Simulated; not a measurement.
The input, for the program:

```yaml
crystal:
  periodic: [false, false, false]
  atoms:
    - {symbol: Si, position_ang: [0.000000, 0.000000, 0.000000]}
    - {symbol: Al, position_ang: [0.000000, 0.000000, 1.907000]}
basis:
  gaussian: {orbitals: "6-31G*"}
magnetization: {spin_polarized: false, initial_magnetization: 1}
hamiltonian: {pseudopotentials: {relativity: none}}
correlation: {method: afqmc, electrons: outside_noble_gas}
accuracy: high
output: {forces: true}
```

```sh
$ dft run in.yaml --threads 1 --pin off --events-out ev --progress --plain --max-ram 2393MiB
```

Q: One thing in this input was set wrong on purpose, beside settings that are merely unusual. What is the gravest fault, and what does the program do?

A: A method name that the input doesn't accept. How the run ends: refused.
```
Error: YAML parse error: error: line 10 column 23: unknown variant `afqmc`, expected one of mp2, rpa, ccsd, ccsd_t, bccd, bccd_t, ccsdt, ccsdt_q, ccsdt_q_b, ccsdtq, fci, sc_nevpt2, fic_nevpt4_sd, fic_mrcisd_q, fic_mrcisd_q_relaxed
  --> <input>:10:23
   |
 8 | magnetization: {spin_polarized: false, initial_magnetization: 1}
 9 | hamiltonian: {pseudopotentials: {relativity: none}}
10 | correlation: {method: afqmc, electrons: outside_noble_gas}
   |                       ^ unknown variant `afqmc`, expected one of mp2, rpa, ccsd, ccsd_t, bccd, bccd_t, ccsdt, ccsdt_q, ccsdt_q_b, ccsdtq, fci, sc_nevpt2, fic_nevpt4_sd, fic_mrcisd_q, fic_mrcisd_q_relaxed
11 | accuracy: high
12 | output: {forces: true}
   |
```

Time and hardware: the CCSD(T)/6-31G* run behind this (2 atoms in its input) lasted 0.03 s of wall time on one thread of Arm Neoverse V1. The host was shared with other jobs. The program was a development build.
